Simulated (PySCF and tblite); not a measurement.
¹³C shifts against TMS: measured, and computed as averages over conformers at 298.15 K (GIAO PBE0/pcSseg-1 (IEF-PCM, chloroform); weights PBE0-D3(BJ)/pcSseg-1 (IEF-PCM, chloroform) // PBE0-D3(BJ)/def2-SVP; PySCF, tblite).

| molecule | atom | computed (ppm) | measured (ppm) |
| --- | --- | --- | --- |
| [CH2:1]=[CH:2][CH:3]1[CH2:4][CH2:5]1 | C4/C5 | 9.3 | 6.6 |
| [CH3:1][CH2:2][CH2:3][F:4] | C1 | 11.5 | 9.2 |
| [CH2:1]=[CH:2][CH2:3][CH2:4][CH3:5] | C5 | 15.4 | 13.6 |
| [CH2:1]=[CH:2][CH:3]1[CH2:4][CH2:5]1 | C3 | 18.5 | 14.7 |
| [CH2:1]=[CH:2][CH2:3][CH2:4][CH3:5] | C4 | 25.1 | 22.4 |
| [CH3:1][CH2:2][CH2:3][F:4] | C2 | 27.4 | ? |
| [CH2:1]=[CH:2][CH2:3][CH2:4][CH3:5] | C3 | 40.0 | 36.2 |
| [CH:1]#[C:2][C:3](=[O:4])[OH:5] | C2 | 76.6 | 74 |
| [CH3:1][CH2:2][CH2:3][F:4] | C3 | 86.6 | 85.2 |
| [CH:1]#[C:2][C:3](=[O:4])[OH:5] | C1 | 87.2 | 78.6 |

Question: Fit a straight line to the complete rows and predict the measured shift of C2 in CCCF.

Answer: measured = -2.28 + 0.9751·computed (9 points, rms 1.9 ppm, correlation 0.998). At 27.4 this gives 24.4 ppm; the measured value is 23.6 ppm, so the fit is off by 0.8.

Measured: Pretsch, Buehlmann, Badertscher, Structure Determination of Organic Compounds, 4th ed. (2009) (not stated per compound (mostly CDCl3 or CCl4)).

For scale, the study of CCCF took 38 s on 1 thread of Arm Neoverse V1, on a host shared with other jobs (rough), launched as `OMP_NUM_THREADS=1 python ens_run.py task.json out`.
